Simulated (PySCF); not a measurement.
## Protonation sites of cyclobutene

Parent: cyclobutene, `C1=CCC1` (C4H6). Atom numbers as in the mapped SMILES `[CH:1]1=[CH:2][CH2:3][CH2:4]1`. These are map numbers, not IUPAC locants.

These are calculated values, ωB97X-D3(BJ)/def2-TZVP in PySCF (grid level 2) at geometries from PBE0-D3(BJ)/def2-SVP. Zero-point and thermal terms (298.15 K, 1 bar) come from unscaled PBE0-D3(BJ)/def2-SVP harmonic frequencies, with soft modes damped to free rotors in the entropy.

```tsv
site	product	PA / kJ/mol	GB / kJ/mol
C1 (alkene carbon)	[CH+]1CCC1	765	742
```

PA is −ΔH and GB is −ΔG of B + H⁺ → BH⁺ in the gas phase. Sites whose products fell apart, merged with another or lost in a GFN2-xTB screen aren't listed.

In dichloromethane the product from C1 is solvated 227 kJ/mol more strongly than the parent (electrostatics only).

Measured values (NIST Chemistry WebBook, evaluated or the median of agreeing entries): proton affinity (−ΔH) 784 kJ/mol (computed 765, difference -19); gas-phase basicity (−ΔG) 754 kJ/mol (computed 742, difference -12).

Caveats: protonation at a multiple bond is drawn as the open cation; a hydrogen-bridged form may lie lower, and the ion may have rearranged by a hydride shift.

Structures, frequencies and single points took 3.1 min of wall time on 1 thread of Arm Neoverse V1 (shared host), launched as `OMP_NUM_THREADS=1 python redox_run.py task.json out`.
